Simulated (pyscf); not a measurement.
# Exchange with the proton relayed by fluorine: H₂O + F–GaH₂ → HO–GaH–F + H₂

Gas phase, singlet surface, charge 0. Bonds broken: O1–H7, Ga2–H4. Bonds formed: O1–Ga2, H4–H7. Single points on ωB97X-D3(BJ)/def2-SVP structures (PySCF, gas phase).

Transition state (Å):

```xyz
7

O      0.2276    -1.2175    -0.1367
Ga    -0.7968     0.1351     0.3924
H      0.4134    -1.8886     0.5280
H     -1.6317     0.7130    -1.0601
H     -1.5371     0.3354     1.7359
F      0.0303     1.8026    -0.2850
H     -0.8851     1.4146    -0.9327
```

One imaginary mode, 1072i cm⁻¹; descent along it reached the two sides named, in the forms told below.

| bond | change | reactant side (Å) | saddle | product side |
|---|---|---|---|---|
| O1–H7 | breaks | 1.033 | 3.0 | 3.4 |
| Ga2–H4 | breaks | 1.550 | 1.772 | 2.6 |
| O1–Ga2 | forms | 1.997 | 1.777 | 1.774 |
| H4–H7 | forms | 3.0 | 1.032 | 0.762 |

Electronic energies relative to the separated reactants (kcal/mol):

```tsv
level	barrier	reaction energy	reverse barrier
ωB97X-D3(BJ)/def2-TZVP	14.4	-12.4	26.8
PBE/def2-TZVP	10.7	-11.8	22.5
r²SCAN/def2-TZVP	10.1	-13.6	23.8
B3LYP-D3(BJ)/def2-TZVP	14.9	-12.2	27.0
PBE0-D3(BJ)/def2-TZVP	12.9	-10.8	23.7
M06-2X/def2-TZVP	12.3	-15.9	28.2
ωB97M-D3(BJ)/def2-TZVP	15.8	-11.0	26.8
HF/def2-TZVP	29.2	-9.5	38.7
```

With ωB97M-D3(BJ)/def2-TZVP energies and thermal terms (ideal gas, 1 atm, RRHO with modes under 100 cm⁻¹ raised to 100, one conformer, R ln 2 for chiral ones without a mode under 150 cm⁻¹), in kcal/mol:

```
T (K)   ΔH‡   ΔG‡     ΔH     ΔG
-----  ----  ----  -----  -----
298    14.3  23.9  -13.3  -11.7
600    14.4  33.8  -12.2  -10.4
900    15.0  43.3  -11.4   -9.7
1200   15.8  52.7  -10.7   -9.3
```

On the reactant side the descent ends in an adduct with a Ga–O, F–H contact (not fully relaxed), 3.5 kcal/mol under the separated species and 17.8 kcal/mol under the saddle at ωB97X-D3(BJ)/def2-TZVP. What is counted as formed (Ga–O) is already present as a longer contact in the reactant adduct; forming that adduct is a step of its own. At the saddle H7 has already left O1 and sits between F6 and H4: fluorine relays the proton from water to the hydride, so this is not a direct four-centre exchange over O, H, H and Ga. There is also a short Ga–H contact that neither side keeps. This is the saddle that the search found; another between the same sides may lie lower. Elements up to Kr have no core potential and no relativistic terms here.
